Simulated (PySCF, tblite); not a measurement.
# GaCl3: Lewis adducts, NMR shifts, part 3 of 4

tblite 0.8.0 and PySCF 2.14.0. Atoms count from 0. The steps go on from the part before.

## Step 21: Optimising the geometry at PBE0-D3(BJ)/ma-def2-SVP

This step treats GaCl₄−, `[Cl][Ga-]([Cl])([Cl])[Cl]`.

The job: settings as JSON, then the geometry in Å.

```
{"job": {"xc": "PBE0", "basis": "ma-def2-SVP", "d3": "d3bj", "grid": 1, "kind": "geom"}, "charge": -1, "multiplicity": 1}
Cl    -0.707223     1.902481    -0.165440
Ga     0.026614    -0.047415     0.447302
Cl     2.046051    -0.329590    -0.300324
Cl    -1.267290    -1.594354    -0.357861
Cl     0.034384    -0.167733     2.615842
```

Output:

```text
step   0  E = -3764.35014237  max force = 0.012832
step   1  E = -3764.35173265  max force = 0.005272
step   2  E = -3764.35214929  max force = 0.000931
step   3  E = -3764.35217130  max force = 0.000667
step   4  E = -3764.35218462  max force = 0.000307
optimisation converged
```

Wall time 20 s (1 thread of Intel Xeon 6975P-C, shared host).

The steps of the relaxation:

| step | energy from step 0 (eV) | largest force component (eV/Å) |
| --- | --- | --- |
| 0 | 0.0000 | 0.6598 |
| 1 | -0.0433 | 0.2711 |
| 2 | -0.0546 | 0.0479 |
| 3 | -0.0552 | 0.0343 |
| 4 | -0.0556 | 0.0158 |

Distances of close pairs at the start and the end, largest changes first:

| bond | before (Å) | after (Å) | change (Å) |
| --- | --- | --- | --- |
| Ga1–Cl2 | 2.172 | 2.214 | +0.043 |
| Ga1–Cl4 | 2.172 | 2.213 | +0.041 |
| Cl0–Ga1 | 2.172 | 2.210 | +0.039 |
| Ga1–Cl3 | 2.172 | 2.210 | +0.038 |

The next job starts from the end point, and lists it.

| at the end point | value |
| --- | --- |
| point group (found at 0.08 Å tolerance) | Td |
| rotational constants (GHz, main isotopes) | 1.112, 1.108, 1.103 |

## Step 22: Single point (GaCl4−): wB97X-D3(BJ)/ma-def2-SVP

Geometry: PBE0-D3(BJ)/ma-def2-SVP.

The job: settings as JSON, then the geometry in Å.

```
{"job": {"kind": "sp", "xc": "wB97X", "basis": "ma-def2-SVP", "d3": "d3bj", "grid": 2}, "charge": -1, "multiplicity": 1}
Cl    -0.603083     1.968818    -0.202015
Ga     0.029800    -0.046910     0.447998
Cl     2.035084    -0.499779    -0.374746
Cl    -1.431056    -1.533920    -0.285706
Cl     0.095665    -0.123998     2.658782
```

Output:

```text
coarse grid: 32680 points
cycle   1  E = -3765.1106905491  dE = -5.212e-01  |g| = 6.351e-01  |ddm| = 2.541e+00
cycle   2  E = -3765.1360938070  dE = -2.540e-02  |g| = 6.388e-01  |ddm| = 1.737e+00
cycle   3  E = -3765.1968187418  dE = -6.072e-02  |g| = 5.361e-02  |ddm| = 8.068e-01
cycle   4  E = -3765.1973990354  dE = -5.803e-04  |g| = 1.247e-02  |ddm| = 7.734e-02
cycle   5  E = -3765.1974719713  dE = -7.294e-05  |g| = 2.661e-03  |ddm| = 3.708e-02
cycle   6  E = -3765.1974753338  dE = -3.362e-06  |g| = 9.723e-04  |ddm| = 9.651e-03
final grid: 60280 points
cycle   7  E = -3765.1974278515  dE = -2.545e-07  |g| = 6.554e-04  |ddm| = 3.660e-03
cycle   8  E = -3765.1974279043  dE = -5.277e-08  |g| = 5.936e-04  |ddm| = 1.982e-03
cycle   9  E = -3765.1974279743  dE = -6.997e-08  |g| = 9.260e-05  |ddm| = 7.155e-04
cycle  10  E = -3765.1974279756  dE = -1.360e-09  |g| = 1.702e-05  |ddm| = 1.900e-04
converged SCF energy = -3765.1974279756
```

It took 3.4 s on 1 thread of Intel Xeon 6975P-C, shared host.

## Step 23: Single point (Cl−): wB97X-D3(BJ)/ma-def2-SVP

Geometry: atom.

The job: settings as JSON, then the geometry in Å.

```
{"job": {"kind": "sp", "xc": "wB97X", "basis": "ma-def2-SVP", "d3": "d3bj", "grid": 2}, "charge": -1, "multiplicity": 1}
Cl     0.000000     0.000000     0.000000
```

Output:

```text
coarse grid: 1624 points
cycle   1  E = -460.0423822620  dE = -2.515e-01  |g| = 3.727e-01  |ddm| = 4.606e-01
cycle   2  E = -460.0777190933  dE = -3.534e-02  |g| = 2.681e-01  |ddm| = 8.255e-01
cycle   3  E = -460.0942681171  dE = -1.655e-02  |g| = 1.850e-02  |ddm| = 2.863e-01
cycle   4  E = -460.0943625740  dE = -9.446e-05  |g| = 4.314e-03  |ddm| = 3.690e-02
cycle   5  E = -460.0943680522  dE = -5.478e-06  |g| = 5.694e-05  |ddm| = 1.123e-02
final grid: 11752 points
cycle   6  E = -460.1394419842  dE = -2.378e-06  |g| = 1.823e-03  |ddm| = 6.078e-03
cycle   7  E = -460.1394425332  dE = -5.490e-07  |g| = 1.164e-03  |ddm| = 3.366e-03
cycle   8  E = -460.1394428465  dE = -3.132e-07  |g| = 3.533e-05  |ddm| = 1.280e-03
cycle   9  E = -460.1394428469  dE = -4.244e-10  |g| = 1.571e-06  |ddm| = 9.749e-05
converged SCF energy = -460.1394428469
```

Run time: 0.07 s. Hardware: 1 thread of Intel Xeon 6975P-C, shared host.

## Step 24: Geometry optimisation with GFN2-xTB

This step treats C3H6Cl3GaO, `CC(C)=O.[Cl][Ga]([Cl])[Cl]`.

The job: settings as JSON, then the geometry in Å.

```
{"job": {"kind": "relax", "xc": "GFN2-xTB", "basis": "xTB"}, "charge": 0, "multiplicity": 1}
Cl    -0.746900     1.970700    -0.017500
Ga    -0.003500     0.003900    -0.036100
Cl     2.129200    -0.324300     0.028700
Cl    -1.345400    -1.633600    -0.071100
O      0.083900    -0.214000     1.959900
C      0.125000    -0.337600     3.141400
C     -1.112600    -0.459300     3.976000
C      1.460900    -0.358600     3.896100
H     -1.265300     0.471300     4.534100
H     -1.019000    -1.262500     4.747100
H     -1.990600    -0.661600     3.340600
H      1.621100    -1.395400     4.266200
H      2.259100    -0.079900     3.237600
H      1.434200     0.294000     4.760700
```

Output:

```text
step      E/eV     max force
  0    -778.32530    3.074
  1    -778.37894    2.757
  2    -778.43759    0.917
  3    -778.46536    0.748
  4    -778.49516    0.798
  5    -778.52817    0.762
  6    -778.56067    0.459
  7    -778.59037    0.577
  8    -778.60584    0.364
  9    -778.61728    0.290
 10    -778.62873    0.265
 11    -778.63939    0.361
 12    -778.64677    0.245
 13    -778.65079    0.166
 14    -778.65394    0.161
 15    -778.65766    0.197
 16    -778.66111    0.184
 17    -778.66345    0.123
 18    -778.66498    0.106
 19    -778.66624    0.075
 20    -778.66733    0.081
 21    -778.66823    0.072
 22    -778.66902    0.072
 23    -778.66983    0.078
 24    -778.67060    0.063
 25    -778.67110    0.054
 26    -778.67134    0.042
 27    -778.67150    0.040
 28    -778.67165    0.037
 29    -778.67182    0.052
 30    -778.67198    0.048
 31    -778.67211    0.029
 32    -778.67218    0.020
 33    -778.67223    0.018
 34    -778.67229    0.022
 35    -778.67236    0.026
 36    -778.67244    0.026
 37    -778.67250    0.020
 38    -778.67255    0.019
 39    -778.67259    0.019
 40    -778.67265    0.021
 41    -778.67276    0.025
 42    -778.67288    0.026
 43    -778.67301    0.030
 44    -778.67314    0.033
 45    -778.67330    0.031
 46    -778.67351    0.037
 47    -778.67373    0.032
 48    -778.67390    0.035
 49    -778.67404    0.035
 50    -778.67422    0.040
 51    -778.67449    0.042
 52    -778.67483    0.046
 53    -778.67519    0.053
 54    -778.67564    0.055
 55    -778.67634    0.071
 56    -778.67749    0.100
 57    -778.67928    0.142
 58    -778.68180    0.151
 59    -778.68493    0.161
 60    -778.68415    0.222
 61    -778.68682    0.281
 62    -778.68957    0.046
 63    -778.69067    0.051
 64    -778.69137    0.150
 65    -778.69219    0.052
 66    -778.69259    0.041
 67    -778.69350    0.054
 68    -778.69395    0.070
 69    -778.69454    0.070
 70    -778.69493    0.045
 71    -778.69521    0.044
 72    -778.69539    0.032
 73    -778.69552    0.028
 74    -778.69564    0.026
 75    -778.69574    0.024
 76    -778.69581    0.027
 77    -778.69588    0.026
 78    -778.69597    0.022
 79    -778.69606    0.024
 80    -778.69614    0.027
 81    -778.69623    0.027
 82    -778.69634    0.028
 83    -778.69646    0.030
 84    -778.69658    0.025
 85    -778.69669    0.027
 86    -778.69681    0.027
 87    -778.69699    0.038
 88    -778.69728    0.058
 89    -778.69771    0.063
 90    -778.69815    0.044
 91    -778.69838    0.020
 92    -778.69845    0.017
 93    -778.69848    0.016
 94    -778.69853    0.014
 95    -778.69859    0.019
 96    -778.69865    0.023
 97    -778.69870    0.018
 98    -778.69875    0.019
 99    -778.69882    0.020
100    -778.69891    0.031
101    -778.69900    0.034
102    -778.69907    0.026
103    -778.69914    0.023
104    -778.69922    0.023
105    -778.69931    0.038
106    -778.69940    0.034
107    -778.69945    0.016
108    -778.69948    0.008
```

Relaxation path: (not every step is listed)

| step | energy from step 0 (eV) | largest force (eV/Å) |
| --- | --- | --- |
| 0 | 0.0000 | 3.0740 |
| 1 | -0.0536 | 2.7571 |
| 2 | -0.1123 | 0.9175 |
| 3 | -0.1401 | 0.7479 |
| 4 | -0.1699 | 0.7984 |
| 5 | -0.2029 | 0.7623 |
| 6 | -0.2354 | 0.4590 |
| 7 | -0.2651 | 0.5766 |
| 8 | -0.2805 | 0.3645 |
| 17 | -0.3382 | 0.1227 |
| 26 | -0.3460 | 0.0423 |
| 35 | -0.3471 | 0.0262 |
| 44 | -0.3478 | 0.0332 |
| 53 | -0.3499 | 0.0534 |
| 62 | -0.3643 | 0.0457 |
| 71 | -0.3699 | 0.0439 |
| 80 | -0.3708 | 0.0274 |
| 89 | -0.3724 | 0.0629 |
| 98 | -0.3735 | 0.0187 |
| 103 | -0.3738 | 0.0228 |
| 104 | -0.3739 | 0.0228 |
| 105 | -0.3740 | 0.0378 |
| 106 | -0.3741 | 0.0337 |
| 107 | -0.3741 | 0.0163 |
| 108 | -0.3742 | 0.0079 |

Close pairs (by a distance rule), those that changed most:

| bond | before (Å) | after (Å) | change (Å) |
| --- | --- | --- | --- |
| Ga1–O4 | 2.010 | 2.175 | +0.166 |
| C5–C7 | 1.534 | 1.489 | -0.045 |
| Ga1–Cl2 | 2.159 | 2.119 | -0.040 |
| O4–C5 | 1.189 | 1.223 | +0.034 |
| C6–H9 | 1.117 | 1.087 | -0.030 |
| C7–H11 | 1.112 | 1.091 | -0.021 |
| Ga1–Cl3 | 2.117 | 2.099 | -0.019 |
| C7–H12 | 1.072 | 1.089 | +0.018 |

The end geometry stands in the next job.

## Step 25: Infrared spectrum with GFN2-xTB

The job: settings as JSON, then the geometry in Å.

```
{"job": {"kind": "ir", "xc": "GFN2-xTB", "basis": "xTB"}, "charge": 0, "multiplicity": 1}
Cl    -0.499203     1.911261    -0.135712
Ga     0.202451    -0.067374    -0.009693
Cl     2.303197    -0.331246     0.076604
Cl    -0.952186    -1.686148    -0.681133
O     -0.393650    -0.294227     2.070016
C     -0.085270    -0.346486     3.252259
C     -1.142260    -0.408232     4.306905
C      1.330905    -0.362842     3.712024
H     -1.191410     0.560439     4.803945
H     -0.890462    -1.153124     5.057735
H     -2.112366    -0.623347     3.866031
H      1.655595    -1.403917     3.755800
H      1.965492     0.146342     2.987563
H      1.439226     0.071904     4.701296
```

Output:

```text
mode    cm-1     km/mol
  1     -16.3      0.92
  2      18.7      1.08
  3      42.0      2.02
  4      68.1      0.10
  5      84.2      1.76
  6      92.8      2.72
  7     110.3      9.53
  8     115.3      6.56
  9     127.6      5.32
 10     141.1     14.16
 11     153.1     27.89
 12     307.2      1.86
 13     366.2     53.85
 14     383.0     57.29
 15     392.7      9.66
 16     476.2      0.85
 17     523.5     15.91
 18     843.6      3.49
 19     879.0      0.05
 20     957.2      4.29
 21    1047.1     31.99
 22    1066.2      1.62
 23    1231.9    128.65
 24    1358.7     78.49
 25    1362.9     58.97
 26    1420.4     18.45
 27    1426.9     27.97
 28    1433.7     11.19
 29    1438.6     15.12
 30    1668.2    543.20
 31    2995.7      2.36
 32    3011.9      0.87
 33    3024.4      2.31
 34    3041.4      0.66
 35    3057.6      1.07
 36    3060.6      8.55
ZPE 225.762  H(298)-E 263.271  G(298)-E 117.147 kJ/mol  S 490.10 J/(mol K)
```

Which atoms move in the most intense modes:

| cm⁻¹ | km/mol | atoms |
| --- | --- | --- |
| 366 | 53.9 | Ga1 40 %, Cl2 33 %, Cl0 17 % |
| 383 | 57.3 | Ga1 42 %, Cl3 33 %, Cl0 24 % |
| 1047 | 32.0 | C5 28 %, H11 15 %, H8 13 %, H9 11 % |
| 1232 | 128.7 | C5 63 % |
| 1359 | 78.5 | H11 19 %, H12 16 %, H8 14 %, H9 12 % |
| 1363 | 59.0 | H8 18 %, H9 18 %, H11 14 %, H12 12 % |
| 1427 | 28.0 | H8 25 %, H12 24 %, H13 15 %, H10 15 % |
| 1668 | 543.2 | C5 63 %, O4 33 % |

## Step 26: Relaxing the molecule at PBE0-D3(BJ)/ma-def2-SVP

This step treats C₃H₆Cl₃GaO, `CC(C)=O.[Cl][Ga]([Cl])[Cl]`.

The job, as its differences from that of step 25:

```diff
@@ -1,2 +1,2 @@
-{"job": {"kind": "ir", "xc": "GFN2-xTB", "basis": "xTB"}, "charge": 0, "multiplicity": 1}
+{"job": {"xc": "PBE0", "basis": "ma-def2-SVP", "d3": "d3bj", "grid": 1, "kind": "geom"}, "charge": 0, "multiplicity": 1}
 Cl    -0.499203     1.911261    -0.135712
```

Output:

```text
step   0  E = -3497.09043702  max force = 0.021520
step   1  E = -3497.09696724  max force = 0.007876
step   2  E = -3497.09686517  max force = 0.011133
step   3  E = -3497.09774668  max force = 0.002283
step   4  E = -3497.09763327  max force = 0.001652
step   5  E = -3497.09775894  max force = 0.000955
step   6  E = -3497.09777089  max force = 0.000726
step   7  E = -3497.09779038  max force = 0.000454
step   8  E = -3497.09780301  max force = 0.000172
optimisation converged
```

It took 2.3 min on 1 thread of Intel Xeon 6975P-C, shared host; peak memory 1.1 GiB.

Relaxation path: (the energy doesn't fall at every step)

| step | energy from step 0 (eV) | largest force component (eV/Å) |
| --- | --- | --- |
| 0 | 0.0000 | 1.1066 |
| 1 | -0.1777 | 0.4050 |
| 2 | -0.1749 | 0.5725 |
| 3 | -0.1989 | 0.1174 |
| 4 | -0.1958 | 0.0849 |
| 5 | -0.1992 | 0.0491 |
| 6 | -0.1996 | 0.0373 |
| 7 | -0.2001 | 0.0233 |
| 8 | -0.2004 | 0.0088 |

Close pairs (by a distance rule), those that changed most:

| bond | before (Å) | after (Å) | change (Å) |
| --- | --- | --- | --- |
| Ga1–O4 | 2.175 | 2.009 | -0.166 |
| Cl0–Ga1 | 2.103 | 2.163 | +0.060 |
| Ga1–Cl2 | 2.119 | 2.177 | +0.058 |
| Ga1–Cl3 | 2.099 | 2.156 | +0.058 |
| C6–H8 | 1.090 | 1.104 | +0.014 |
| C7–H11 | 1.091 | 1.105 | +0.013 |
| C6–H9 | 1.087 | 1.100 | +0.013 |
| C7–H13 | 1.086 | 1.098 | +0.012 |

The end geometry stands in the next job.

| at the end point | value |
| --- | --- |
| point group (found at 0.08 Å tolerance) | C1 |
| rotational constants (GHz, main isotopes) | 0.967, 0.628, 0.604 |
| dipole moment (D) | 8.60 |

## Step 27: Single point (C₃H₆Cl₃GaO, CC(C)=[O+][Ga-]([Cl])([Cl])[Cl]): wB97X-D3(BJ)/ma-def2-SVP

Geometry: PBE0-D3(BJ)/ma-def2-SVP.

The job: settings as JSON, then the geometry in Å.

```
{"job": {"kind": "sp", "xc": "wB97X", "basis": "ma-def2-SVP", "d3": "d3bj", "grid": 2}, "charge": 0, "multiplicity": 1}
Cl    -0.469787     2.069639     0.058947
Ga     0.223612     0.026339     0.208513
Cl     2.385655    -0.195971     0.326844
Cl    -0.787234    -1.537763    -0.878332
O     -0.485910    -0.350616     2.049723
C     -0.122497    -0.398346     3.225008
C     -1.163181    -0.548467     4.278414
C      1.305990    -0.325146     3.630546
H     -1.261747     0.423943     4.791262
H     -0.849800    -1.278552     5.039020
H     -2.129118    -0.821974     3.838478
H      1.681927    -1.363227     3.670542
H      1.914661     0.209068     2.890516
H      1.414946     0.103750     4.635199
```

Output:

```text
coarse grid: 61920 points
cycle   1  E = -3497.9112111362  dE =  3.518e-01  |g| = 8.793e-01  |ddm| = 4.213e+00
cycle   2  E = -3497.9132179402  dE = -2.007e-03  |g| = 1.010e+00  |ddm| = 2.297e+00
cycle   3  E = -3498.0770805689  dE = -1.639e-01  |g| = 1.063e-01  |ddm| = 1.067e+00
cycle   4  E = -3498.0794862511  dE = -2.406e-03  |g| = 5.228e-02  |ddm| = 1.918e-01
cycle   5  E = -3498.0800249985  dE = -5.387e-04  |g| = 1.344e-02  |ddm| = 7.434e-02
cycle   6  E = -3498.0800640990  dE = -3.910e-05  |g| = 3.482e-03  |ddm| = 2.899e-02
cycle   7  E = -3498.0800689625  dE = -4.864e-06  |g| = 8.420e-04  |ddm| = 1.041e-02
final grid: 125592 points
cycle   8  E = -3498.0800472054  dE = -3.175e-07  |g| = 5.658e-04  |ddm| = 3.454e-03
cycle   9  E = -3498.0800472380  dE = -3.258e-08  |g| = 6.734e-04  |ddm| = 1.127e-03
cycle  10  E = -3498.0800473168  dE = -7.881e-08  |g| = 8.179e-05  |ddm| = 6.010e-04
cycle  11  E = -3498.0800473216  dE = -4.811e-09  |g| = 6.464e-05  |ddm| = 2.761e-04
converged SCF energy = -3498.0800473216
```

It took 14 s on 1 thread of Intel Xeon 6975P-C, shared host; peak memory 1.1 GiB.

(Part 3 of 4 ends here.)
